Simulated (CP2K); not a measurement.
**C2H4OS (SMILES C=C[SH]=O): levels of theory compared**

We compute a comparison of 3 runs (DFTB2-UFF, PM6, GFN0-xTB) of C2H4OS. 

The results are computed with CP2K 2026.2.

4 further runs of the same task are left out: 2 that didn't finish, 2 set aside as unsound or not needed.

## 1. The structure to begin with

C2H4OS has 8 atoms, charge 0, and is taken as a singlet. SMILES: `C=C[SH]=O`. Geometry: relaxed at GFN2-xTB. This is one conformer, not always the lowest.

Bond lengths: C1–C2 1.316 Å, C2–S3 1.824 Å, S3–O4 1.459 Å, C1–H5 1.078 Å, C1–H6 1.078 Å, C2–H7 1.079 Å, S3–H8 1.424 Å. Angles: C1–C2–S3 122.0°, C2–S3–O4 106.2°, C1–C2–H7 124.7°, S3–C2–H7 113.2°, C2–C1–H5 122.2°, C2–C1–H6 121.3°, C2–S3–H8 89.8°, O4–S3–H8 104.4°, H5–C1–H6 116.5°.

## 2. A single-point energy at DFTB2-UFF (run 1)

The input, job.inp:

```
&GLOBAL
  PROJECT job
  RUN_TYPE ENERGY
  PRINT_LEVEL MEDIUM
&END GLOBAL

&FORCE_EVAL
  METHOD Quickstep
  &DFT
    CHARGE 0
    MULTIPLICITY 1
    &QS
      METHOD DFTB
      EPS_DEFAULT 1.0E-10
      &DFTB
        SELF_CONSISTENT T
        DISPERSION T
        &PARAMETER
          PARAM_FILE_PATH DFTB/scc
          PARAM_FILE_NAME scc_parameter
          UFF_FORCE_FIELD uff_table
        &END PARAMETER
      &END DFTB
    &END QS
    &POISSON
      PERIODIC NONE
      POISSON_SOLVER ANALYTIC
    &END POISSON
    &SCF
      SCF_GUESS ATOMIC
      EPS_SCF 1.0E-06
      MAX_SCF 150
      ADDED_MOS 8
      &DIAGONALIZATION
        ALGORITHM STANDARD
      &END DIAGONALIZATION
      &MIXING
        METHOD DIRECT_P_MIXING
        ALPHA 0.4
      &END MIXING
    &END SCF
    &PRINT
      &MOMENTS
        PERIODIC F
        REFERENCE COM
        MAX_MOMENT 1
      &END MOMENTS
      &MO ON
        ENERGIES T
        OCCUPATION_NUMBERS T
        NDIGITS 6
        &EACH
          QS_SCF 0
        &END EACH
        ADD_LAST NUMERIC
      &END MO
      &HIRSHFELD OFF
      &END HIRSHFELD
    &END PRINT
  &END DFT
  &SUBSYS
    &CELL
      ABC [angstrom] 10 12.7 10.6
      PERIODIC NONE
    &END CELL
    &COORD
      UNIT bohr
      C     -0.5990054     2.4923031    -0.2657522
      C      0.3376752     0.2360835    -0.7273556
      S     -0.7520543    -2.5723141     0.9488504
      O      0.1609480    -4.7343309    -0.4995113
      H      0.0054046     4.1485914    -1.2849004
      H     -2.0044514     2.7791068     1.1802285
      H      1.7140194    -0.1753666    -2.1752637
      H      1.1374639    -2.1740921     2.8236855
    &END COORD
    &TOPOLOGY
      &CENTER_COORDINATES
      &END CENTER_COORDINATES
    &END TOPOLOGY
  &END SUBSYS
&END FORCE_EVAL
```

On the command line:

```console
$ OMP_NUM_THREADS=1 cp2k.psmp job.inp > job.out
```

Output:

```text
CP2K| version string:                                       CP2K version 2026.2
[...]
 GLOBAL| Method name                                                        CP2K
[...]
 GLOBAL| Run type                                                         ENERGY
[...]
                             - Atoms:                                          8
[...]
                             - Spherical basis functions:                     25
[...]
 Number of electrons:                                                         24
[...]
     1 P_Mix/Diag. 0.40E+00    0.0     1.10666847        -8.7906430539 -8.79E+00
[...]
    10 DIIS/Diag.  0.48E-06    0.0     0.00000075       -10.6263185098 -2.80E-11
  *** SCF run converged in    10 steps ***
[...]
 TB_DIPOLE| Moment [Debye]         -0.01229849       1.89707871       0.68793504
 TB_DIPOLE| Derivative [a.u.]       0.00000000       0.00000000       0.00000000
[...]
 ENERGY| Total FORCE_EVAL ( QS ) energy [hartree]            -10.626318509836532
[...]
```

Wall time 0.88 s (1 thread of Intel Xeon 6975P-C (Granite Rapids), shared host); peak memory 0.19 GiB.

## 3. A single-point energy at PM6 (run 2)

The input, molecule.pdb:

```
HETATM    1 C    MOL A   1      -0.317   1.319  -0.141  1.00  0.00           C
HETATM    2 C    MOL A   1       0.179   0.125  -0.385  1.00  0.00           C
HETATM    3 S    MOL A   1      -0.398  -1.361   0.502  1.00  0.00           S
HETATM    4 O    MOL A   1       0.085  -2.505  -0.264  1.00  0.00           O
HETATM    5 H    MOL A   1       0.003   2.195  -0.680  1.00  0.00           H
HETATM    6 H    MOL A   1      -1.061   1.471   0.625  1.00  0.00           H
HETATM    7 H    MOL A   1       0.907  -0.093  -1.151  1.00  0.00           H
HETATM    8 H    MOL A   1       0.602  -1.150   1.494  1.00  0.00           H
END
```

The input, mol.inp:

```
&GLOBAL
  PROJECT_NAME mol
  RUN_TYPE ENERGY
  PRINT_LEVEL MEDIUM
&END GLOBAL

&FORCE_EVAL
  METHOD QS
  &DFT
    CHARGE 0
    MULTIPLICITY 1
    # Quickstep
    &QS
      METHOD PM6
      EPS_DEFAULT 1.0E-10
      &SE
        &COULOMB
          CUTOFF [angstrom] 50
          RC_RANGE [angstrom] 0
        &END COULOMB
        &EXCHANGE
          CUTOFF [angstrom] 50
          RC_RANGE [angstrom] 0
        &END EXCHANGE
      &END SE
    &END QS
    # no periodic images
    &POISSON
      PERIODIC NONE
      POISSON_SOLVER ANALYTIC
    &END POISSON
    # SCF settings
    &SCF
      SCF_GUESS ATOMIC
      EPS_SCF 1.0E-07
      MAX_SCF 150
      ADDED_MOS 2
      EPS_DIIS 1
      &DIAGONALIZATION
        ALGORITHM STANDARD
      &END DIAGONALIZATION
      &MIXING
        METHOD DIRECT_P_MIXING
        ALPHA 0.4
      &END MIXING
    &END SCF
    # extra output
    &PRINT
      &MOMENTS
        PERIODIC F
        REFERENCE COM
        MAX_MOMENT 1
      &END MOMENTS
      &MO ON
        ENERGIES T
        OCCUPATION_NUMBERS T
        NDIGITS 6
        &EACH
          QS_SCF 0
        &END EACH
        ADD_LAST NUMERIC
      &END MO
      &HIRSHFELD OFF
      &END HIRSHFELD
    &END PRINT
  &END DFT
  &SUBSYS
    &CELL
      ABC [angstrom] 12 14.7 12.6
      PERIODIC NONE
    &END CELL
    &TOPOLOGY
      COORD_FILE_NAME molecule.pdb
      COORD_FILE_FORMAT PDB
      CONN_FILE_FORMAT OFF
      &CENTER_COORDINATES
      &END CENTER_COORDINATES
    &END TOPOLOGY
  &END SUBSYS
&END FORCE_EVAL
```

On the command line:

```console
$ OMP_NUM_THREADS=1 cp2k.psmp -i mol.inp -o mol.out
```

Output:

```text
CP2K| version string:                                       CP2K version 2026.2
[...]
 GLOBAL| Method name                                                        CP2K
[...]
 GLOBAL| Run type                                                         ENERGY
[...]
                             - Atoms:                                          8
[...]
                             - Spherical basis functions:                     25
[...]
 Number of electrons:                                                         24
[...]
     1 P_Mix/Diag. 0.40E+00    0.0     0.71055862       -22.6392402746 -2.26E+01
[...]
    22 DIIS/Diag.  0.60E-07    0.0     0.00000009       -28.0568296580 -1.49E-13
  *** SCF run converged in    22 steps ***
  Core-core repulsion energy [eV]:                           1389.40567434825448
  Core Hamiltonian energy [eV]:                             -1237.29789769748095
  Two-electron integral energy [eV]:                        -1831.14587654430761
  Electronic energy [eV]:                                   -2152.87083596963475
  Total energy [eV]:                                         -763.46516162138005
  Atomic reference energy [eV]:                               763.58173616609508
  Heat of formation [kcal/mol]:                                 2.68827307737390
[...]
 SE_DIPOLE| Moment [Debye]          0.56052809      -3.87097945      -2.53215460
 SE_DIPOLE| Derivative [a.u.]       0.00000000       0.00000000       0.00000000
 ENERGY| Total FORCE_EVAL ( QS ) energy [hartree]            -28.056829657982689
[...]
```

Run time: 0.86 s. Hardware: 1 thread of Intel Xeon 6975P-C (Granite Rapids), shared host; peak memory 0.19 GiB.

## 4. Energy and forces at GFN0-xTB (run 3)

The input, molecule.xyz:

```xyz
8

C     -0.316980     1.318870    -0.140630
C      0.178690     0.124930    -0.384900
S     -0.397970    -1.361210     0.502110
O      0.085170    -2.505300    -0.264330
H      0.002860     2.195340    -0.679940
H     -1.060710     1.470640     0.624550
H      0.907020    -0.092800    -1.151100
H      0.601920    -1.150480     1.494230
```

The input, molecule.inp:

```
&global
  project molecule
  run_type ENERGY_FORCE
  print_level MEDIUM
&end

&force_eval
  method QS
  &dft
    # Quickstep
    &qs
      method XTB
      eps_default 1.0E-10
      &xtb
        gfn_type 0
        check_atomic_charges F
      &end
    &end
    &poisson
      periodic NONE
      poisson_solver ANALYTIC
    &end
    # self-consistent field
    &scf
      scf_guess ATOMIC
      eps_scf 1.0E-06
      max_scf 150
      added_mos 2
      &diagonalization
        algorithm STANDARD
      &end
      &mixing
        method DIRECT_P_MIXING
        alpha 0.4
      &end
    &end
    &print
      &moments
        periodic F
        reference COM
        max_moment 1
      &end
      &mo ON
        energies T
        occupation_numbers T
        ndigits 6
        &each
          qs_scf 0
        &end
        add_last NUMERIC
      &end
      &hirshfeld OFF
      &end
    &end
  &end
  &subsys
    &cell
      abc 14 16.7 14.6
      periodic NONE
    &end
    &topology
      coord_file_name molecule.xyz
      coord_file_format XYZ
      &center_coordinates
      &end
    &end
  &end
  # extra output
  &print
    &forces ON
    &end
  &end
&end
```

On the command line:

```console
$ OMP_NUM_THREADS=1 cp2k.psmp molecule.inp > molecule.out
```

Output:

```text
CP2K| version string:                                       CP2K version 2026.2
[...]
 GLOBAL| Method name                                                        CP2K
[...]
 GLOBAL| Run type                                                   ENERGY_FORCE
[...]
                             - Atoms:                                          8
[...]
                             - Spherical basis functions:                     29
[...]
 Number of electrons:                                                         24
[...]
 TB_DIPOLE| Moment [Debye]         -1.29660624       3.19339103       2.03457635
 TB_DIPOLE| Derivative [a.u.]       0.00000000       0.00000000       0.00000000
[...]
 ENERGY| Total FORCE_EVAL ( QS ) energy [hartree]            -12.902522073451694
 FORCES| Atomic forces [hartree/bohr]
 FORCES|   Atom     x               y               z               |f|
 FORCES|      1  4.13759036E-03 -2.33531869E-03 -3.94964821E-03   6.17843737E-03
 FORCES|      2 -4.52850202E-03 -7.70509892E-03  6.47139642E-03   1.10342581E-02
 FORCES|      3 -9.29162542E-03  2.07064581E-02  1.98099945E-02   3.01251986E-02
 FORCES|      4  1.13910135E-02 -1.41880088E-02 -1.28627510E-02   2.22823954E-02
 FORCES|      5  7.91700256E-04  4.57389429E-03 -1.92402747E-03   5.02485621E-03
 FORCES|      6 -2.32981442E-03 -5.91039474E-04  2.83800930E-03   3.71909393E-03
 FORCES|      7  3.09297490E-03  1.64924623E-03 -3.63372595E-03   5.04880888E-03
 FORCES|      8 -3.26333714E-03 -2.11013272E-03 -6.74924759E-03   7.78809171E-03
 FORCES| Sum     2.19008839E-16 -1.26634814E-16  1.20563282E-16
 FORCES| Total atomic force                                       2.80244094E-16
[...]
```

It took 0.84 s on 1 thread of Intel Xeon 6975P-C (Granite Rapids), shared host; peak memory 0.18 GiB.

## 5. All runs side by side

| run | level | SCF convergence threshold | cell | energy (Eh) | dipole moment (D) | HOMO energy (eV) | LUMO energy (eV) | wall time |
| --- | --- | --- | --- | --- | --- | --- | --- | --- |
| 1 | DFTB2-UFF | 1e-06 | (10, 12.7, 10.6) | -10.626319 | 2.02 | -6.35 | -2.07 | 0.88 s |
| 2 | PM6 | 1e-07 | (12, 14.7, 12.6) | -28.056830 | 4.66 | -8.72 | 0.41 | 0.86 s |
| 3 | GFN0-xTB | 1e-06 | (14, 16.7, 14.6) | -12.902522 | 4.00 | -10.99 | -7.19 | 0.84 s |

## 6. Results

| quantity | value |
| --- | --- |
| run 3: total energy | -12.90252 Eh |
| run 3: dipole moment (from atomic charges alone) | 4.00 D |
| run 3: HOMO energy | -10.99 eV |
| run 3: LUMO energy | -7.19 eV |
| run 3: HOMO–LUMO gap | 3.80 eV |
| run 3: dispersion energy | -4.76 kJ/mol |
| run 3: largest force on an atom | 1.549 eV/Å |

What this shows: The dipole moment (its size) runs from 2.02 D (DFTB2-UFF) to 4.66 D (PM6). Some of these are taken from atomic charges alone. The HOMO–LUMO gap runs from 3.80 eV (GFN0-xTB) to 9.13 eV (PM6). Force-field and semi-empirical energies have zeros of their own, so their totals don't compare. All runs together took 2.6 s, the longest 0.88 s.
